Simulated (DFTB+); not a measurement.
**CH6NPS (SMILES NCSP): DFTB2-D4**

What is the energy change on altering one bond length of CH6NPS at DFTB2-D4? 

The calculation is run with DFTB+ 25.1.

20 further runs of the same task are left out: 1 that didn't finish, 19 set aside as unsound or not needed.

**1. The system as given**

CH6NPS has 10 atoms, charge 0, and is taken as a singlet. As SMILES, `NCSP`. The coordinates come from a GFN2-xTB relaxation. This is one conformer, not always the lowest.

Bond lengths: N1–C2 1.405 Å, C2–S3 1.894 Å, S3–P4 2.085 Å, N1–H5 1.016 Å, N1–H6 1.014 Å, C2–H7 1.089 Å, C2–H8 1.089 Å, P4–H9 1.392 Å, P4–H10 1.395 Å. Some angles: N1–C2–S3 115.4°, C2–S3–P4 97.9°, N1–C2–H7 110.6°, N1–C2–H8 111.1°, S3–C2–H7 105.9°, S3–C2–H8 103.1°, C2–N1–H5 112.1°, C2–N1–H6 112.6°, S3–P4–H9 96.5°, S3–P4–H10 96.4°.

**2. Energy and gradient at DFTB2-D4**

start.gen

```
10 C
N C S P H
   1  1     -0.804060     -0.982400     -1.073130
   2  2     -0.421080     -1.104510      0.272990
   3  3     -0.265190      0.525370      1.225290
   4  4      1.252100      1.382850      0.080260
   5  5     -0.122750     -0.461280     -1.618410
   6  5     -1.719110     -0.559660     -1.180270
   7  5      0.550900     -1.589680      0.351480
   8  5     -1.166700     -1.654290      0.844880
   9  5      2.037900      1.805420      1.149100
  10  5      0.658000      2.638190     -0.052190
```

dftb_in.hsd

```
Geometry = GenFormat {
  <<< "start.gen"
}

Hamiltonian = DFTB {
  SCC = Yes
  SlaterKosterFiles = Type2FileNames {
    Prefix = "slakos/"
    Separator = ""
    Suffix = ".spl"
    LowerCaseTypeName = Yes
  }
  MaxAngularMomentum = {
    N = "p"
    C = "p"
    S = "d"
    P = "d"
    H = "s"
  }
  SCCTolerance = 1e-08
  MaxSCCIterations = 300
  Filling = Fermi {
    Temperature [Kelvin] = 300
  }
  SpinPolarisation = Colinear {
    UnpairedElectrons = 0
  }
  SpinConstants = {
    ShellResolvedSpin = No
    N = -0.026
    C = -0.023
    S = -0.016
    P = -0.015
    H = -0.072
  }
  Dispersion = DftD4 {
    s6 = 1.0
    s8 = 1.2916225
    s9 = 0.0
    a1 = 0.5965326
    a2 = 4.8778602
  }
}

Analysis = {
  PrintForces = Yes
}

Options = {
  WriteResultsTag = Yes
}

ParserOptions = {
  ParserVersion = 14
}
```

On the command line:

```console
dftb+ > run.log
```

Log:

```text
|  DFTB+ development version (commit: a23bfb2)

Reading input file 'dftb_in.hsd'
Parser version: 14

--------------------------------------------------------------------------------
Reading SK-files:
./slakos/nn.spl
./slakos/nc.spl
./slakos/ns.spl
./slakos/np.spl
./slakos/nh.spl
./slakos/cc.spl
./slakos/cs.spl
./slakos/cp.spl
./slakos/ch.spl
./slakos/ss.spl
./slakos/sp.spl
./slakos/sh.spl
./slakos/pp.spl
./slakos/ph.spl
./slakos/hh.spl
Done.

Processed input in HSD format written to 'dftb_pin.hsd'

Starting initialization...
--------------------------------------------------------------------------------
OpenMP threads:              1
Chosen random seed:          594834534
Current stacksize:           unlimited
Mode:                        Static calculation
Self consistent charges:     Yes
SCC-tolerance:                 0.100000E-07
Max. scc iterations:                    300
Shell resolved Hubbard:      No
Spin polarisation:           Yes
Nr. of up electrons:            13.000000
Nr. of down electrons:          13.000000
Periodic boundaries:         No
Electronic solver:           Relatively robust
Mixer:                       Broyden mixer
Mixing parameter:                  0.200000
Nr. of chrg. vec. in memory:            300
Max. SCC-cycles:                        300
Electronic temperature:              0.950045E-03 H      0.258520E-01 eV
Initial charges:             Set automatically (system chrg:   0.000E+00)
Included shells:             N:  s, p
                             C:  s, p
                             S:  s, p, d
                             P:  s, p, d
                             H:  s
Using DFT-D4 dispersion corrections
Spin coupling constants:     N   1(s)-1(s):  -0.260000E-01
                             N   1(s)-2(p):  -0.260000E-01
                             N   2(p)-1(s):  -0.260000E-01
                             N   2(p)-2(p):  -0.260000E-01
                             C   1(s)-1(s):  -0.230000E-01
                             C   1(s)-2(p):  -0.230000E-01
                             C   2(p)-1(s):  -0.230000E-01
                             C   2(p)-2(p):  -0.230000E-01
                             S   1(s)-1(s):  -0.160000E-01
                             S   1(s)-2(p):  -0.160000E-01
                             S   1(s)-3(d):  -0.160000E-01
                             S   2(p)-1(s):  -0.160000E-01
                             S   2(p)-2(p):  -0.160000E-01
                             S   2(p)-3(d):  -0.160000E-01
                             S   3(d)-1(s):  -0.160000E-01
                             S   3(d)-2(p):  -0.160000E-01
                             S   3(d)-3(d):  -0.160000E-01
                             P   1(s)-1(s):  -0.150000E-01
                             P   1(s)-2(p):  -0.150000E-01
                             P   1(s)-3(d):  -0.150000E-01
                             P   2(p)-1(s):  -0.150000E-01
                             P   2(p)-2(p):  -0.150000E-01
                             P   2(p)-3(d):  -0.150000E-01
                             P   3(d)-1(s):  -0.150000E-01
                             P   3(d)-2(p):  -0.150000E-01
                             P   3(d)-3(d):  -0.150000E-01
                             H   1(s)-1(s):  -0.720000E-01
Extra options:
                             Mulliken analysis
                             Force calculation
Force type                   original

--------------------------------------------------------------------------------

***  Geometry step: 0

 iSCC Total electronic   Diff electronic      SCC error
    1   -0.10807221E+02    0.00000000E+00    0.50179242E+00
    2   -0.10801503E+02   -0.10807221E+02    0.19255205E+00
    3   -0.10812568E+02    0.57187434E-02    0.88747861E-01
    4   -0.10815450E+02   -0.11065832E-01    0.23910344E-01
    5   -0.10815533E+02   -0.28814470E-02    0.44986589E-02
    6   -0.10815540E+02   -0.83221612E-04    0.10439445E-02
    7   -0.10815540E+02   -0.64501154E-05    0.11748762E-03
    8   -0.10815540E+02   -0.43147507E-06    0.12301257E-03
    9   -0.10815540E+02   -0.21949891E-08    0.42388314E-04
   10   -0.10815540E+02   -0.19633219E-08    0.88670964E-05
   11   -0.10815540E+02   -0.13757706E-09    0.34367768E-05
   12   -0.10815540E+02   -0.15347723E-10    0.18765472E-05
   13   -0.10815540E+02   -0.10818013E-11    0.18413439E-07
   14   -0.10815540E+02   -0.30020431E-12    0.14478777E-08

Total Energy:                      -10.5521456164 H         -287.1385 eV
Extrapolated to 0K:                -10.5521456164 H         -287.1385 eV
Total Mermin free energy:          -10.5521456164 H         -287.1385 eV
Force related energy:              -10.5521456164 H         -287.1385 eV

--------------------------------------------------------------------------------
--------------------------------------------------------------------------------
SCC                                    +       0.01 ( 79.6%)       0.03 ( 89.3%)
--------------------------------------------------------------------------------
Missing                                +       0.00 ( 20.4%)       0.00 ( 10.7%)
Total                                  =       0.02 (100.0%)       0.03 (100.0%)
--------------------------------------------------------------------------------
```

detailed.out:

```text
Fermi distribution function

Calculation with static geometry

********************************************************************************
 iSCC Total electronic   Diff electronic      SCC error
   14   -0.10815540E+02   -0.30020431E-12    0.14478777E-08
********************************************************************************

 Total charge:    -0.00000000

 Atomic gross charges (e)
 Atom           Charge
    1      -0.33815031
    2       0.05507621
    3      -0.17057941
    4      -0.05048921
    5       0.17386416
    6       0.17273969
    7       0.05527979
    8       0.05408232
    9       0.02616719
   10       0.02200958

Nr. of electrons (up):     13.00000000
Atom populations (up)
 Atom       Population
    1       2.66907516
    2       1.97246189
    3       3.08528970
    4       2.52524461
    5       0.41306792
    6       0.41363016
    7       0.47236011
    8       0.47295884
    9       0.48691640
   10       0.48899521

l-shell populations (up)
 Atom Sh.   l       Population
    1   1   0       0.71072702
    1   2   1       1.95834814
    2   1   0       0.61257112
    2   2   1       1.35989077
    3   1   0       0.91340546
    3   2   1       2.11904964
    3   3   2       0.05283460
    4   1   0       0.82975298
    4   2   1       1.60931676
    4   3   2       0.08617487
    5   1   0       0.41306792
    6   1   0       0.41363016
    7   1   0       0.47236011
    8   1   0       0.47295884
    9   1   0       0.48691640
   10   1   0       0.48899521

Orbital populations (up)
 Atom Sh.   l   m       Population  Label
    1   1   0   0       0.71072702  s
    1   2   1  -1       0.84579441  p_y
    1   2   1   0       0.57139127  p_z
    1   2   1   1       0.54116246  p_x
    2   1   0   0       0.61257112  s
    2   2   1  -1       0.44879371  p_y
    2   2   1   0       0.43221862  p_z
    2   2   1   1       0.47887844  p_x
    3   1   0   0       0.91340546  s
    3   2   1  -1       0.61799479  p_y
    3   2   1   0       0.74830534  p_z
    3   2   1   1       0.75274952  p_x
    3   3   2  -2       0.00868534  d_xy
    3   3   2  -1       0.00342456  d_yz
    3   3   2   0       0.01418569  d_z2
    3   3   2   1       0.01453744  d_xz
    3   3   2   2       0.01200156  d_x2-y2
    4   1   0   0       0.82975298  s
    4   2   1  -1       0.53825688  p_y
    4   2   1   0       0.59015132  p_z
    4   2   1   1       0.48090856  p_x
    4   3   2  -2       0.00003019  d_xy
    4   3   2  -1       0.02023790  d_yz
    4   3   2   0       0.01560705  d_z2
    4   3   2   1       0.00977201  d_xz
    4   3   2   2       0.04052771  d_x2-y2
    5   1   0   0       0.41306792  s
    6   1   0   0       0.41363016  s
    7   1   0   0       0.47236011  s
    8   1   0   0       0.47295884  s
    9   1   0   0       0.48691640  s
   10   1   0   0       0.48899521  s

Nr. of electrons (down):     13.00000000
Atom populations (down)
 Atom       Population
    1       2.66907516
    2       1.97246189
    3       3.08528970
    4       2.52524461
    5       0.41306792
    6       0.41363016
    7       0.47236011
    8       0.47295884
    9       0.48691640
   10       0.48899521

l-shell populations (down)
 Atom Sh.   l       Population
    1   1   0       0.71072702
    1   2   1       1.95834814
    2   1   0       0.61257112
    2   2   1       1.35989077
    3   1   0       0.91340546
    3   2   1       2.11904964
    3   3   2       0.05283460
    4   1   0       0.82975298
    4   2   1       1.60931676
    4   3   2       0.08617487
    5   1   0       0.41306792
    6   1   0       0.41363016
    7   1   0       0.47236011
    8   1   0       0.47295884
    9   1   0       0.48691640
   10   1   0       0.48899521

Orbital populations (down)
 Atom Sh.   l   m       Population  Label
    1   1   0   0       0.71072702  s
    1   2   1  -1       0.84579441  p_y
    1   2   1   0       0.57139127  p_z
    1   2   1   1       0.54116246  p_x
    2   1   0   0       0.61257112  s
    2   2   1  -1       0.44879371  p_y
    2   2   1   0       0.43221862  p_z
    2   2   1   1       0.47887844  p_x
    3   1   0   0       0.91340546  s
    3   2   1  -1       0.61799479  p_y
    3   2   1   0       0.74830534  p_z
    3   2   1   1       0.75274952  p_x
    3   3   2  -2       0.00868534  d_xy
    3   3   2  -1       0.00342456  d_yz
    3   3   2   0       0.01418569  d_z2
    3   3   2   1       0.01453744  d_xz
    3   3   2   2       0.01200156  d_x2-y2
    4   1   0   0       0.82975298  s
    4   2   1  -1       0.53825688  p_y
    4   2   1   0       0.59015132  p_z
    4   2   1   1       0.48090856  p_x
    4   3   2  -2       0.00003019  d_xy
    4   3   2  -1       0.02023790  d_yz
    4   3   2   0       0.01560705  d_z2
    4   3   2   1       0.00977201  d_xz
    4   3   2   2       0.04052771  d_x2-y2
    5   1   0   0       0.41306792  s
    6   1   0   0       0.41363016  s
    7   1   0   0       0.47236011  s
    8   1   0   0       0.47295884  s
    9   1   0   0       0.48691640  s
   10   1   0   0       0.48899521  s

Spin  up
Fermi level:                        -0.1439402567 H           -3.9168 eV
Band energy:                        -5.2066898364 H         -141.6812 eV
TS:                                  0.0000000000 H            0.0000 eV
Band free energy (E-TS):            -5.2066898364 H         -141.6812 eV
Extrapolated E(0K):                 -5.2066898364 H         -141.6812 eV
Input / Output electrons (up):     13.0000000000     13.0000000000

Spin  down
Fermi level:                        -0.1439402567 H           -3.9168 eV
Band energy:                        -5.2066898364 H         -141.6812 eV
TS:                                  0.0000000000 H            0.0000 eV
Band free energy (E-TS):            -5.2066898364 H         -141.6812 eV
Extrapolated E(0K):                 -5.2066898364 H         -141.6812 eV
Input / Output electrons (down):     13.0000000000     13.0000000000

Energy H0:                         -10.8240724426 H         -294.5380 eV
Energy SCC:                          0.0085324754 H            0.2322 eV
Energy SPIN:                         0.0000000000 H            0.0000 eV
Total Electronic energy:           -10.8155399672 H         -294.3058 eV
Repulsive energy:                    0.2668750246 H            7.2620 eV
Dispersion energy:                  -0.0034806738 H           -0.0947 eV
Total energy:                      -10.5521456164 H         -287.1385 eV
Extrapolated to 0:                 -10.5521456164 H         -287.1385 eV
Total Mermin free energy:          -10.5521456164 H         -287.1385 eV
Force related energy:              -10.5521456164 H         -287.1385 eV

Non-constrained calculation

SCC converged

Total Forces
    1      0.001243381345     -0.002274369507     -0.000191078449
    2     -0.002191831795      0.000947448643      0.008630372380
    3     -0.011527866228     -0.004088092673      0.004937343206
    4      0.006108026699     -0.001538840429     -0.010168871194
    5      0.007710191539      0.004532371325     -0.008188616137
    6     -0.012488994211      0.004172953382     -0.002760179021
    7      0.007968892327     -0.008443444017      0.001354133527
    8     -0.005536331090     -0.010096303346      0.003360129908
    9      0.013872099505      0.002840787156      0.010132887936
   10     -0.005157568091      0.013947489465     -0.007106122156

Maximal derivative component:        0.139475E-01 au

Dipole moment:   -0.09905202   -0.25885846   -0.42777185 au
Dipole moment:   -0.25176514   -0.65795264   -1.08728767 Debye
```

Wall time 0.24 s (1 thread of Intel Xeon Platinum 8488C (Sapphire Rapids), shared host).

[end of part 1 of 2]
